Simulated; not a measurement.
Input file:

```yaml
crystal:
  periodic: [false, false, false]
  atoms:
    - {symbol: Fe, position_ang: [0.000000, 0.000000, 0.000000]}
    - {symbol: Ge, position_ang: [0.000000, 0.000000, 2.102400]}
basis:
  gaussian: {orbitals: def2-SVP}
magnetization: {spin_polarized: false}
correlation: {method: ccsdtq, electrons: outside_noble_gas}
```

```sh
$ dft run in.yaml --threads 2 --pin off --events-out ev --progress --plain --max-ram 24576MiB --backend cuda --devices 0, --max-vram 18GiB
```

Log:

```
1045 factors; integrals over basis functions are off by at most 1.5e-7 eV
mean field evaluation 1: about -90729.1451 eV, gradient 1.8e2 eV
mean field evaluation 2: about -90729.2200 eV, gradient 1.8e2 eV
mean field evaluation 4: about -90777.1001 eV, gradient 9.4e1 eV
mean field evaluation 8: about -90800.8557 eV, gradient 1.8e1 eV
mean field evaluation 16: about -90802.5848 eV, gradient 1.3e-1 eV
mean field evaluation 32: about -90802.4748 eV, gradient 1.6e0 eV
mean field evaluation 64: about -90799.0266 eV, gradient 2.8e1 eV
mean field evaluation 96: about -90805.8424 eV, gradient 1.3e1 eV
mean field evaluation 128: about -90802.5853 eV, gradient 1.4e-5 eV
mean field evaluation 160: about -90803.6150 eV, gradient 6.8e-1 eV
...
mean field -90806.33459009 eV, -3337.0712454415 hartree, gradient 2.1e-6 eV, S^2 0.000000; 31 other end points of the search recorded, 0 dependent functions left out; unrestricted orbitals would lower it
...
determinant -90806.33459009 eV, -3337.0712454415 hartree, with singles and doubles -90815.45171166 eV, -3337.4062934794 hartree
determinant -90805.54814243 eV, -3337.0423440231 hartree, with singles and doubles -90815.62788963 eV, -3337.4127679005 hartree
determinant -90805.54814243 eV, -3337.0423440231 hartree, with singles and doubles -90815.62789054 eV, -3337.4127679339 hartree
determinant -90805.29872532 eV, -3337.0331781135 hartree, with singles and doubles -90812.22530411 eV, -3337.2877251887 hartree
determinant -90805.28879452 eV, -3337.0328131631 hartree, with singles and doubles -90812.20978658 eV, -3337.2871549304 hartree
determinant -90804.96980916 eV, -3337.0210906676 hartree, with singles and doubles -90811.60871806 eV, -3337.2650660693 hartree
determinant -90804.53452901 eV, -3337.0050944169 hartree, with singles and doubles -90815.27904918 eV, -3337.3999482502 hartree
determinant -90804.47117834 eV, -3337.0027663227 hartree, with singles and doubles -90814.89923222 eV, -3337.3859902345 hartree
determinant -90804.43845134 eV, -3337.0015636276 hartree, with singles and doubles -90813.11086770 eV, -3337.3202690506 hartree
determinant -90803.61833174 eV, -3336.9714247883 hartree, with singles and doubles -90810.55991401 eV, -3337.2265232316 hartree
determinant -90803.16670231 eV, -3336.9548277129 hartree, with singles and doubles -90812.30618918 eV, -3337.2906976605 hartree
determinant -90802.59135726 eV, -3336.9336841724 hartree, with singles and doubles -90811.95365100 eV, -3337.2777421212 hartree
determinant -90802.58532839 eV, -3336.9334626153 hartree, with singles and doubles -90812.70763147 eV, -3337.3054503923 hartree
determinant -90802.58501905 eV, -3336.9334512472 hartree, with singles and doubles -90812.76410922 eV, -3337.3075259115 hartree
determinant -90806.33459009 eV, -3337.0712454415 hartree, with singles and doubles -90816.01202456 eV, -3337.4268845986 hartree
determinant -90805.54814243 eV, -3337.0423440231 hartree, with singles and doubles -90816.01583659 eV, -3337.4270246883 hartree
determinant -90805.54814243 eV, -3337.0423440231 hartree, with singles and doubles -90816.01583771 eV, -3337.4270247296 hartree
determinant -90804.53452901 eV, -3337.0050944169 hartree, with singles and doubles -90815.38102438 eV, -3337.4036957697 hartree
...
unrestricted determinant -90811.68946620 eV, -3337.2680335089 hartree, S^2 3.7757
23 core orbitals not correlated: weight in the atoms' cores, before any rotation towards them, 1.000 or more for the frozen orbitals, at most 0.000 for the correlated occupied ones
reference -90806.33459009 eV, -3337.0712454415 hartree; 6, 6 occupied and 34, 34 virtual orbitals, 1045 factors
second order -6.58354286 eV of doubles, -0.00000000 eV of singles
...
cycle  51  -10.50188555 eV  change    2.1e-6 eV  update   3.0e-6
cycle  52  -10.50188473 eV  change    8.2e-7 eV  update   2.3e-6
cycle  53  -10.50187951 eV  change    5.2e-6 eV  update   1.8e-6
cycle  54  -10.50187760 eV  change    1.9e-6 eV  update   1.5e-6
cycle  55  -10.50187672 eV  change    8.8e-7 eV  update   1.1e-6
cycle  56  -10.50187551 eV  change    1.2e-6 eV  update   8.3e-7
cycle  57  -10.50187469 eV  change    8.3e-7 eV  update   7.9e-7
cycle  58  -10.50187438 eV  change    3.1e-7 eV  update   6.0e-7
cycle  59  -10.50187387 eV  change    5.1e-7 eV  update   4.9e-7
cycle  60  -10.50187327 eV  change    6.0e-7 eV  update   4.0e-7
WARN: these amplitudes may be one of several solutions (largest doubles amplitude 0.53, level shift 0.00 eV)
Total energy: -90816.83646335 eV, -3337.4571821656 hartree
```

The T1 diagnostic is 0.263, too large for the energy to be relied on.

Ran on 2 threads of AMD EPYC 7R13 with a shared H100 80 GB, shared host: 3.6 min wall, 2.5 GiB peak host memory.
